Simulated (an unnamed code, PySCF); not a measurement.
System: C₂H₈O₂Si (charge 0, singlet). SMILES: C[Si](C)(O)O
Coordinates optimised at B3LYP-D3(BJ)/def2-TZVP (unnamed code):
```xyz
13

C      1.4833    -1.0775     0.1351
Si    -0.0107     0.0383    -0.0016
C     -1.5197    -0.8994    -0.5443
O     -0.2522     0.8012     1.4518
O      0.2100     1.2233    -1.1264
H      1.3283    -1.8692     0.8731
H      2.3744    -0.5164     0.4270
H      1.6926    -1.5580    -0.8231
H     -1.3840    -1.3129    -1.5459
H     -1.7355    -1.7267     0.1356
H     -2.3903    -0.2416    -0.5653
H      0.0753     0.3754     2.2465
H      0.7448     1.9795    -0.8731
```
Charge 0, spin multiplicity 1.


Property: enthalpy of formation at 298 K (from the atomisation energy, B3LYP-D3(BJ)/def2-TZVP harmonic zero-point and thermal terms from PySCF, and the atoms' enthalpies of formation in the G2/97 table, which holds older values for B and Si; no spin-orbit terms, and no core term in the frozen-core levels), in kcal/mol. Valence correlation only, unless marked. UHF or UKS for open shells. No spin-orbit coupling. No relativistic terms. The coupled-cluster limit lacks core correlation, which all-electron functionals hold. CBS(X,Y): correlation extrapolated as X^-3; Hartree-Fock from the larger set.

```csv
level,program,enthalpy of formation at 298 K (kcal/mol),minus last row
HF/aug-cc-pV(D+d)Z,unnamed code,153.2,338.9
BLYP-D3(BJ)/def2-TZVPD,unnamed code + dftd3,-171.8,13.9
revPBE-D3(BJ)/def2-TZVPD,unnamed code + dftd3,-160.1,25.6
revPBE/def2-TZVPD,unnamed code,-145.3,40.4
PBE0/def2-TZVPD,unnamed code,-168.9,16.8
PBE0/def2-QZVPP,unnamed code,-172.5,13.2
BHLYP-D3(BJ)/def2-TZVPD,unnamed code + dftd3,-146.6,39.1
CAM-B3LYP-D4/def2-TZVPD,unnamed code + dftd4,-184.2,1.5
CAM-B3LYP/def2-TZVPD,unnamed code,-179.1,6.6
LC-wPBE-D3(BJ)/def2-TZVPD,unnamed code + dftd3,-179.3,6.4
B2GP-PLYP-D3(BJ)/def2-TZVPD,unnamed code + dftd3,-165.9,19.8
B2GP-PLYP-D4/def2-TZVPD,unnamed code + dftd4,-164.4,21.3
MP2/STO-3G,unnamed code,-92.5,93.2
MP2/aug-cc-pV(T+d)Z,unnamed code,-179.5,6.2
RI-MP2/aug-cc-pV(Q+d)Z,unnamed code,-195.2,-9.5
"RI-MP2/CBS(aug-cc-pV(T+d)Z,aug-cc-pV(Q+d)Z)",unnamed code,-205.4,-19.7
SCS-MP2/STO-3G,unnamed code,-101.4,84.3
CCSD/STO-3G,unnamed code,-113.5,72.2
CCSD(T)/cc-pVTZ,unnamed code,-149.1,36.6
CCSD(T) with core electrons (1s frozen past Ne)/cc-pwCVTZ,unnamed code,-158.6,27.1
"CCSD(T)/CBS(cc-pV(T+d)Z,cc-pV(Q+d)Z)",unnamed code,-185.7,0.0
```
